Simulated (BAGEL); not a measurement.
**CClF3 (SMILES FC(F)(F)Cl) at Slater exchange/ANO-RCC-MB (DKH2, density fitting with svp-jkfit)**

What is the energy change on altering one bond length of CClF3 at Slater exchange/ANO-RCC-MB (DKH2, density fitting with svp-jkfit)? 

Program for the calculation: BAGEL 1.2.2.

### Step 1. The molecule

The species is CClF3 (5 atoms), meant as a singlet with charge 0. As SMILES, `FC(F)(F)Cl`. Geometry: relaxed at PBE0-D4/def2-TZVP.

Bond lengths: F1–C2 1.322 Å, C2–F3 1.322 Å, C2–F4 1.322 Å, C2–Cl5 1.756 Å. Angles: F1–C2–F3 108.7°, F1–C2–F4 108.7°, F1–C2–Cl5 110.2°, F3–C2–F4 108.7°, F3–C2–Cl5 110.2°, F4–C2–Cl5 110.2°.

### Step 2. The energy at Slater exchange/ANO-RCC-MB (DKH2, density fitting with svp-jkfit)

Contents of dft.json:

```json
{ "bagel": [

{
  "title": "molecule",
  "basis": "ano-rcc-mb.json",
  "df_basis": "svp-jkfit",
  "angstrom": "false",
  "dkh": "true",
  "geometry": [
    { "atom": "F", "xyz": [     0.40383447,     0.03609377,     2.50596581 ] },
    { "atom": "C", "xyz": [    -0.00415740,    -0.15590241,     0.04932185 ] },
    { "atom": "F", "xyz": [    -2.36140177,    -0.89686402,    -0.31577324 ] },
    { "atom": "F", "xyz": [     1.53389070,    -1.88783640,    -0.88533669 ] },
    { "atom": "Cl", "xyz": [     0.52213133,     2.76523624,    -1.43241240 ] }
  ]
},

{ "title": "ks", "xc_func": "slater" },

{ "title": "print", "file": "orbitals.molden", "orbitals": "true" }

]}
```

The basis set ANO-RCC-MB is read from a file made from the Basis Set Exchange's data (not shown).

On the command line:

```
$ BAGEL_NUM_THREADS=1 BAGEL dft.json > dft.out
```

Standard output:

```text
* using 1 threads per process

  ===============================================================
  ===============================================================

  *** Geometry ***

  { "atom" : "F", "xyz" : [      0.403834,      0.036094,      2.505966 ] },
  { "atom" : "C", "xyz" : [     -0.004157,     -0.155902,      0.049322 ] },
  { "atom" : "F", "xyz" : [     -2.361402,     -0.896864,     -0.315773 ] },
  { "atom" : "F", "xyz" : [      1.533891,     -1.887836,     -0.885337 ] },
  { "atom" : "Cl", "xyz" : [      0.522131,      2.765236,     -1.432412 ] },

  Number of auxiliary basis functions:      434

  Since a DF basis is specified, we compute 2- and 3-index integrals:
    o Being stored without compression. Storage requirement is 0.003 GB

  Number of basis functions:       29
  Number of electrons      :       50

    * METHOD: MOLECULE                             0.21

  *** Kohn-Sham DFT ***

    * Removing 9038 points whose weight is below 1.00e-10
    * Grid points: 65492

  === Nuclear Repulsion ===
   251.2286251544

       - DIIS with orbital gradients will be used.

  === KS iteration (slater / ano-rcc-mb.json) ===
      0       -779.93757100          0.15764531           0.04
      1       -790.48054661          0.05907732           0.03
      2       -786.21792942          0.11837004           0.02
      3       -791.42566842          0.04333331           0.02
      4       -791.82351004          0.01575791           0.02
      5       -791.92160703          0.00529241           0.02
      6       -791.92903145          0.00313401           0.02
      7       -791.93197455          0.00067276           0.02
      8       -791.93210621          0.00001873           0.02
      9       -791.93210631          0.00000802           0.02
     10       -791.93210631          0.00000700           0.02
     11       -791.93210633          0.00000068           0.02
     12       -791.93210633          0.00000006           0.02
     13       -791.93210633          0.00000002           0.02
     14       -791.93210633          0.00000000           0.02
    * SCF iteration converged.

    * Permanent dipole moment:
           (   -0.011705,    -0.064615,     0.032722) a.u.

    * METHOD: KS                                   0.70

    * METHOD: PRINT                                0.00

  ===============================================================
```

Wall time 1.1 s (1 thread of Arm Neoverse V1, shared host); peak memory 0.26 GiB.

### Step 3. The distorted shape

Contents of input.json:

```json
{ "bagel" : [

{
  "title" : "molecule",
  "basis" : "ano-rcc-mb.json",
  "df_basis" : "svp-jkfit",
  "dkh" : "true",
  "geometry" : [
    { "atom" : "F", "xyz" : [     0.44463744,     0.05529528,     2.75165100 ] },
    { "atom" : "C", "xyz" : [    -0.00415740,    -0.15590241,     0.04932185 ] },
    { "atom" : "F", "xyz" : [    -2.36140177,    -0.89686402,    -0.31577324 ] },
    { "atom" : "F", "xyz" : [     1.53389070,    -1.88783640,    -0.88533669 ] },
    { "atom" : "Cl", "xyz" : [     0.52213133,     2.76523624,    -1.43241240 ] }
  ]
},

{ "title" : "ks", "xc_func" : "slater", "charge" : 0 },

{ "title" : "print", "file" : "orbitals.molden", "orbitals" : "true" }

]}
```

The basis set ANO-RCC-MB is read from a file made from the Basis Set Exchange's data (not shown).

On the command line:

```
$ BAGEL_NUM_THREADS=1 BAGEL input.json > input.out
```

Standard output:

```text
* using 1 threads per process

  ===============================================================
  ===============================================================

  *** Geometry ***

  { "atom" : "F", "xyz" : [      0.444637,      0.055295,      2.751651 ] },
  { "atom" : "C", "xyz" : [     -0.004157,     -0.155902,      0.049322 ] },
  { "atom" : "F", "xyz" : [     -2.361402,     -0.896864,     -0.315773 ] },
  { "atom" : "F", "xyz" : [      1.533891,     -1.887836,     -0.885337 ] },
  { "atom" : "Cl", "xyz" : [      0.522131,      2.765236,     -1.432412 ] },

  Number of auxiliary basis functions:      434

  Since a DF basis is specified, we compute 2- and 3-index integrals:
    o Being stored without compression. Storage requirement is 0.003 GB

  Number of basis functions:       29
  Number of electrons      :       50

    * METHOD: MOLECULE                             0.21

  *** Kohn-Sham DFT ***

    * Removing 8852 points whose weight is below 1.00e-10
    * Grid points: 65678

  === Nuclear Repulsion ===
   246.1074261404

       - DIIS with orbital gradients will be used.

  === KS iteration (slater / ano-rcc-mb.json) ===
      0       -779.53842232          0.16013830           0.04
      1       -790.51219518          0.04993863           0.02
      2       -780.92945520          0.14173032           0.02
      3       -790.99429131          0.05590598           0.02
      4       -791.91165220          0.01232902           0.02
      5       -791.93543917          0.00871456           0.02
      6       -791.95033385          0.00593652           0.02
      7       -791.95633108          0.00265042           0.02
      8       -791.95910547          0.00023876           0.02
      9       -791.95912657          0.00001257           0.02
     10       -791.95912663          0.00000197           0.02
     11       -791.95912663          0.00000047           0.02
     12       -791.95912663          0.00000013           0.02
     13       -791.95912663          0.00000013           0.02
     14       -791.95912663          0.00000000           0.02
    * SCF iteration converged.

    * Permanent dipole moment:
           (    0.010289,    -0.073566,     0.198692) a.u.

    * METHOD: KS                                   0.69

    * METHOD: PRINT                                0.00

  ===============================================================
```

It took 1 s on 1 thread of Arm Neoverse V1, shared host; peak memory 0.26 GiB.

### Step 4. Outcome

Level: Slater exchange/ANO-RCC-MB (DKH2, density fitting with svp-jkfit).

| quantity | value |
| --- | --- |
| first shape: total energy | -791.93211 Eh |
| first shape: dipole moment | 0.19 D |
| first shape: HOMO energy | -7.91 eV |
| first shape: LUMO energy | -1.03 eV |
| first shape: HOMO–LUMO gap | 6.88 eV |
| distorted shape: total energy | -791.95913 Eh |
| distorted shape: dipole moment | 0.54 D |
| distorted shape: HOMO energy | -7.97 eV |
| distorted shape: LUMO energy | -1.25 eV |
| distorted shape: HOMO–LUMO gap | 6.72 eV |
| energy change with the F1–C2 bond stretched from 1.322 to 1.454 Å | -0.735 eV |

What this shows: With the F1–C2 bond stretched from 1.322 to 1.454 Å the energy falls by 0.74 eV (17.0 kcal/mol). The first shape isn't relaxed at this level, so the change isn't measured from a minimum. The minimal basis adds a large error of its own.
